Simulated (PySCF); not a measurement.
Species: trans-2-butenoic acid, C4H6O2.
Numbering: `[CH3:1]/[CH:2]=[CH:3]/[C:4](=[O:5])[OH:6]` (hydrogens: H7, H8, H9 on C1; H10 on C2; H11 on C3; H12 on O6)

The calculation used core-valence-separated Tamm–Dancoff BHandHLYP/aug-pcX-1 (pcseg-1 on H) in PySCF, non-relativistic, gas phase, PBE0-D3(BJ)/def2-SVP geometry.

Computed carbon K-edge spectrum, Gaussian lines of 0.6 eV full width, highest printed point 100; it ends one width below the last computed root. Absolute energies from this functional tend to lie a few eV below measured edges; no shift was applied.

```
photon energy (eV)  absorption
             281.4           1
             281.5           2
             281.6           4
             281.7          10
             281.8          19
             281.9          33
             282.0          49
             282.1          63
             282.2          72
             282.3          74
             282.4          71
             282.5          63
             282.6          54
             282.7          42
             282.8          30
             282.9          19
             283.0          11
             283.1           5
             283.2           2
             283.3           1
             283.4           0
             283.5           0
             283.6           0
             283.7           0
             283.8           0
             283.9           0
             284.0           0
             284.1           0
             284.2           0
             284.3           1
             284.4           4
             284.5           9
             284.6          19
             284.7          33
             284.8          50
             284.9          65
             285.0          72
             285.1          69
             285.2          57
             285.3          41
             285.4          27
             285.5          18
             285.6          12
             285.7          10
             285.8          10
             285.9          13
             286.0          19
             286.1          32
             286.2          49
             286.3          70
             286.4          88
             286.5          99
             286.6         100
             286.7          90
             286.8          73
             286.9          54
             287.0          37
             287.1          24
             287.2          16
             287.3          11
             287.4          10
```

**Question.** Assign the maxima to core holes.

**Answer.** 3 maxima:
- 282.3 eV: C2 (alkene CH carbon), 282.19 eV, f = 0.067, 1s→π*, 76 % of the height at the exact maximum; C3 (alkene CH carbon), 282.60 eV, f = 0.041, 1s→π*, 24 % of the height at the exact maximum
- 285.0 eV: C4 (carboxylic acid carbon), 285.02 eV, f = 0.080, 1s→π*, 100 % of the height at the exact maximum
- 286.6 eV: C1 (allylic carbon), 286.55 eV, f = 0.036, 32 % of the height at the exact maximum; C1 (allylic carbon), 286.43 eV, f = 0.031, 24 % of the height at the exact maximum; C3 (alkene CH carbon), 286.70 eV, f = 0.022, 17 % of the height at the exact maximum

Further lines of some strength in the range: C1, 285.69 eV, f = 0.008; C3, 286.38 eV, f = 0.017; C2, 286.69 eV, f = 0.015; C3, 286.90 eV, f = 0.010.

Roots within 0.03 eV on the same or equivalent atoms count as one line; shares under 12 % aren't listed.

Vibrational structure and lifetime widths aren't in the curve. The ionisation threshold wasn't computed; near and above it a finite basis only mimics Rydberg series and continuum.

Conformer computed: `[CH3:1]/[CH:2]=[CH:3]/[C:4](=[O:5])[OH:6]`: C2–C3–C4–O5 180°, H–O6–C4–C3 180°.

One conformer stands for the species.

The PySCF run behind this (12 atoms in its input) took 20 s on one thread (processor not recorded).
